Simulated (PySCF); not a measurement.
Donors bound to Ga(H)3. All species are isolated molecules in the gas phase. One relaxed conformer stands for each flexible species; it need not be the lowest. Strings in code marks are SMILES.

The HOMO–LUMO gap from two functionals at the same geometries (PBE0-D3(BJ)/def2-SVP), both in PySCF: PBE-D3(BJ)/def2-TZVP and ωB97X-D3(BJ)/def2-TZVP. 

```csv
species,PBE-D3(BJ)/def2-TZVP (eV),ωB97X-D3(BJ)/def2-TZVP (eV)
free base pyridine (`c1cnccc1`),4.05,11.11
adduct with NCH ([Ga(H)3(NCH)]),4.16,11.19
free base CH3CN (`C(C)#N`),7.80,14.59
adduct with CH3OH,5.20,11.74
```

Over these rows, drawn at random from the members with no instability flagged (it was tested for open shells, ions and some series alone), PBE minus ωB97X-D3(BJ): mean -6.85 eV, from -7.05 eV to -6.54 eV.
